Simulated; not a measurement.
Born–Oppenheimer molecular dynamics of CHNS (4 atoms, charge 0, multiplicity 1). It starts from a relaxed structure.

The calculation used UKS PBE0-D4/def2-SVP.

```yaml
ensemble: NVE (velocity Verlet)
time_step: 0.5 fs
steps_asked: 166
starting_velocities_drawn_for: 3000 K
seed: 812049
```

Frames 5 fs apart, positions in Å.

Velocities at 0.0 fs (Å/ps):

```
N 6.55 -0.81 10.93
C 0.03 -4.17 -2.82
S -0.98 1.55 -0.84
H -60.15 11.54 -91.65
```

```xyz
4
Properties=species:S:1:pos:R:3 time_fs=0.0 energy_less_start_eV=0.000 T=3000
N 0.990 -0.254 1.474
C 0.379 -0.280 0.486
S -0.495 -0.419 -0.957
H -0.818 0.893 -1.023
4
Properties=species:S:1:pos:R:3 time_fs=5.0 energy_less_start_eV=0.473 T=1179
N 1.012 -0.260 1.512
C 0.388 -0.295 0.490
S -0.501 -0.410 -0.963
H -1.055 0.853 -1.414
4
Properties=species:S:1:pos:R:3 time_fs=10.0 energy_less_start_eV=0.711 T=260
N 1.009 -0.269 1.506
C 0.414 -0.287 0.528
S -0.509 -0.403 -0.972
H -1.064 0.644 -1.499
4
Properties=species:S:1:pos:R:3 time_fs=15.0 energy_less_start_eV=0.305 T=1822
N 1.016 -0.281 1.515
C 0.401 -0.250 0.517
S -0.509 -0.417 -0.976
H -1.023 0.831 -1.377
4
Properties=species:S:1:pos:R:3 time_fs=20.0 energy_less_start_eV=0.187 T=2281
N 1.013 -0.293 1.506
C 0.378 -0.203 0.495
S -0.504 -0.433 -0.974
H -0.835 0.954 -1.043
4
Properties=species:S:1:pos:R:3 time_fs=25.0 energy_less_start_eV=0.548 T=887
N 0.983 -0.296 1.456
C 0.377 -0.175 0.506
S -0.498 -0.438 -0.966
H -0.605 0.833 -0.724
4
Properties=species:S:1:pos:R:3 time_fs=30.0 energy_less_start_eV=0.569 T=805
N 0.977 -0.295 1.444
C 0.353 -0.184 0.470
S -0.487 -0.440 -0.949
H -0.589 0.965 -0.662
4
Properties=species:S:1:pos:R:3 time_fs=35.0 energy_less_start_eV=0.152 T=2416
N 0.975 -0.285 1.442
C 0.347 -0.230 0.450
S -0.479 -0.425 -0.932
H -0.746 0.900 -0.938
4
Properties=species:S:1:pos:R:3 time_fs=40.0 energy_less_start_eV=0.345 T=1673
N 0.969 -0.270 1.433
C 0.373 -0.288 0.479
S -0.479 -0.407 -0.927
H -0.971 0.813 -1.331
4
Properties=species:S:1:pos:R:3 time_fs=45.0 energy_less_start_eV=0.618 T=617
N 0.995 -0.257 1.476
C 0.372 -0.325 0.470
S -0.487 -0.397 -0.937
H -1.062 0.751 -1.499
4
Properties=species:S:1:pos:R:3 time_fs=50.0 energy_less_start_eV=0.326 T=1744
N 1.008 -0.250 1.498
C 0.386 -0.323 0.497
S -0.501 -0.401 -0.962
H -0.961 0.767 -1.331
4
Properties=species:S:1:pos:R:3 time_fs=55.0 energy_less_start_eV=0.267 T=1973
N 1.008 -0.249 1.497
C 0.404 -0.295 0.536
S -0.513 -0.420 -0.987
H -0.801 1.013 -0.994
```

Of the whole run (83 fs, mean temperature of the second half 1368 K): The conserved energy stayed within 0.73 meV per atom of its start (net change 0.61 meV per atom), so the integration is sound. The temperature averaged 0.46 of the 3000 K drawn at the start: a run that starts near a minimum puts about half its kinetic energy into the potential. A run of 0.083 ps of so small a system gives no equilibrium averages.

The run took 4.9 min on 1 CPU thread of a shared host.
